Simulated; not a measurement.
The input, for the program:

```yaml
crystal:
  periodic: [false, false, false]
  atoms:
    - {symbol: Al, position_ang: [0.000000, 0.000000, 0.456228]}
    - {symbol: Li, position_ang: [0.000000, 0.000000, -2.182594]}
    - {symbol: H, position_ang: [0.000000, 1.307862, 1.408637]}
    - {symbol: H, position_ang: [0.000000, -1.307862, 1.408637]}
basis:
  gaussian: {orbitals: 6-31G}
magnetization: {spin_polarized: true, initial_magnetization: 0}
correlation: {method: ccsd_t, electrons: outside_noble_gas}
accuracy: high
output: {forces: true}
```

```sh
$ dft run in.yaml --threads 1 --pin off --events-out ev --progress --plain --max-ram 2393MiB
```

Log:

```
589 factors; integrals over basis functions are off by at most 3.1e-9 eV
mean field evaluation 1: about -6814.8150 eV, gradient 4.6e0 eV
mean field evaluation 2: about -6814.8506 eV, gradient 4.7e0 eV
mean field evaluation 4: about -6815.2276 eV, gradient 2.2e-1 eV
mean field evaluation 8: about -6815.2298 eV, gradient 1.6e-6 eV
mean field evaluation 16: about -6815.1721 eV, gradient 2.2e-1 eV
mean field evaluation 32: about -6814.9963 eV, gradient 1.4e0 eV
mean field evaluation 64: about -6813.0587 eV, gradient 1.0e0 eV
mean field evaluation 96: about -6811.0733 eV, gradient 2.4e0 eV
mean field evaluation 128: about -6813.2310 eV, gradient 2.1e-2 eV
mean field evaluation 160: about -6812.2089 eV, gradient 6.4e-3 eV
mean field -6815.22984670 eV, -250.4550773376 hartree, gradient 2.4e-8 eV, S^2 0.000000; 7 other end points of the search recorded, 0 dependent functions left out
determinant -6815.22984670 eV, -250.4550773376 hartree, with singles and doubles -6816.89487640 eV, -250.5162660503 hartree
determinant -6813.23105364 eV, -250.3816230475 hartree, with singles and doubles -6815.06077008 eV, -250.4488638862 hartree
determinant -6812.98251647 eV, -250.3724894749 hartree, with singles and doubles -6814.59116126 eV, -250.4316060806 hartree
determinant -6812.20886334 eV, -250.3440582467 hartree, with singles and doubles -6813.74226911 eV, -250.4004098695 hartree
6 core orbitals not correlated: weight in the atoms' cores, before any rotation towards them, 1.000 or more for the frozen orbitals, at most 0.000 for the correlated occupied ones
reference -6815.22984670 eV, -250.4550773376 hartree; 3, 3 occupied and 17, 17 virtual orbitals, 589 factors
second order -1.16069147 eV of doubles, -0.00000000 eV of singles
cycle   1  -1.66482972 eV  change    2.0e-4 eV  update   5.3e-4
cycle   2  -1.66470135 eV  change    1.3e-4 eV  update   3.2e-4
cycle   3  -1.66456542 eV  change    1.4e-4 eV  update   1.9e-4
cycle   4  -1.66456911 eV  change   -3.7e-6 eV  update   5.5e-5
cycle   5  -1.66460484 eV  change   -3.6e-5 eV  update   2.2e-5
cycle   6  -1.66462275 eV  change   -1.8e-5 eV  update   5.4e-6
cycle   7  -1.66462704 eV  change   -4.3e-6 eV  update   1.8e-6
cycle   8  -1.66462717 eV  change   -1.2e-7 eV  update   6.6e-7
cycle   9  -1.66462695 eV  change    2.2e-7 eV  update   1.9e-7
cycle  10  -1.66462691 eV  change    3.8e-8 eV  update   6.9e-8
cycle  11  -1.66462694 eV  change   -2.7e-8 eV  update   3.1e-8
cycle  12  -1.66462695 eV  change   -7.9e-9 eV  update   1.8e-8
cycle  13  -1.66462686 eV  change    9.0e-8 eV  update   7.6e-8
cycle  14  -1.66462685 eV  change    1.3e-8 eV  update   2.8e-8
cycle  15  -1.66462685 eV  change   -2.9e-9 eV  update   9.3e-9
cycle  16  -1.66462685 eV  change   -2.1e-9 eV  update   3.6e-9
cycle  17  -1.66462685 eV  change   3.7e-10 eV  update   1.7e-9
cycle  18  -1.66462685 eV  change   5.3e-10 eV  update  6.0e-10
perturbative correction -0.02545790 eV, -0.0009355605 hartree
the calculation of the forces begins
Total energy: -6816.91993145 eV, -250.5171868065 hartree
Atom 0 at     0.000000     0.000000     0.456228 Å, force     0.000000    -0.000000    -0.322699 eV/Å
Atom 1 at     0.000000     0.000000    -2.182594 Å, force     0.000000    -0.000000    -0.177422 eV/Å
Atom 2 at     0.000000     1.307862     1.408637 Å, force    -0.000000     0.400860     0.250060 eV/Å
Atom 3 at     0.000000    -1.307862     1.408637 Å, force    -0.000000    -0.400860     0.250060 eV/Å
Dipole moment:    -0.000000     0.000000    -1.263741 e Å
```

Forces (eV/Å):
```
Al   0.000  0.000 -0.323
Li   0.000  0.000 -0.177
H    0.000  0.401  0.250
H    0.000 -0.401  0.250
```

Ran on 1 thread of Arm Neoverse N1, shared host: 2.8 s wall, 0.16 GiB peak host memory.
